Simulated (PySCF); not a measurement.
Choosing a molecule for a target property.

Species are written as SMILES; each is one conformer at its optimised geometry, gas phase, non-relativistic unless stated. Electronic properties by PySCF.

Dipoles, sizes and rotational constants follow the conformer. The torsions of the flexible species, by atom-mapped SMILES:
- `[CH2:1]=[N:2][C@H:3]1[CH2:4][C:5]1=[CH2:6]`: C1–N2–C3–C4 151°
- `[CH2:1]=[C:2]([CH3:3])[CH2:4][C:5]#[N:6]`: C1–C2–C4–C5 121°
- `[CH2:1]=[N:2][C@:3]12[CH2:4][C@H:5]1[CH2:6]2`: C1–N2–C3–C4 -169°
- `[CH2:1]=[CH:2][C:3](=[NH:4])[CH:5]=[CH2:6]`: C1–C2–C3–N4 -24°, C2–C3–C5–C6 177°

(1) Wanted: lowest triplet excitation (Tamm–Dancoff) below 3.3 eV (TDA B3LYP/def2-SVPD) and HOMO–LUMO gap below 6 eV (B3LYP/def2-SVPD), at PBE0-D3(BJ)/def2-SVP geometries. Which candidate meets both?
A. `C=N[C@]12C[C@H]1C2`
B. `C=N[C@H]1CC1=C`
C. `C=CC(=N)C=C`
D. `C=C(C)CC#N`

(2) Wanted: smallest rotational constant between 1.9 GHz and 2 GHz (PBE0-D3(BJ)/def2-SVP) and electronic spatial extent ⟨r²⟩ about the centre of nuclear charge above 600 bohr² (B3LYP/def2-SVPD), at PBE0-D3(BJ)/def2-SVP geometries. Which candidate meets both?
A. `C=N[C@]12C[C@H]1C2`
B. `C=C(C)CC#N`
C. `C=CC(=N)C=C`
D. `C=N[C@H]1CC1=C`

Results:

(1) C. Computed values:
| species | lowest triplet excitation (Tamm–Dancoff) | HOMO–LUMO gap |
| --- | --- | --- |
| C=CC(=N)C=C | 2.91 eV | 5.00 eV |
| C=N[C@]12C[C@H]1C2 | 3.77 eV | 5.72 eV |
| C=N[C@H]1CC1=C | 4.19 eV | 6.40 eV |
| C=C(C)CC#N | 4.35 eV | 7.03 eV |

(2) B. Computed values:
```csv
species,smallest rotational constant,electronic spatial extent ⟨r²⟩ about the centre of nuclear charge
C=CC(=N)C=C,1.843 GHz,665 bohr²
C=C(C)CC#N,1.979 GHz,645 bohr²
C=N[C@H]1CC1=C,2.052 GHz,627 bohr²
C=N[C@]12C[C@H]1C2,2.608 GHz,527 bohr²
```

Wall-clock times with 13 atoms in the input: PBE0-D3(BJ)/def2-SVP geometry optimisation (4 runs), 32 to 57 s each; TDDFT B3LYP/def2-SVPD (4 runs), 47 s to 2.4 min each. They ran on one thread of various Arm Neoverse and Intel Xeon processors (where recorded). This isn't a like-for-like benchmark. Some hosts were shared, so the times are rough.
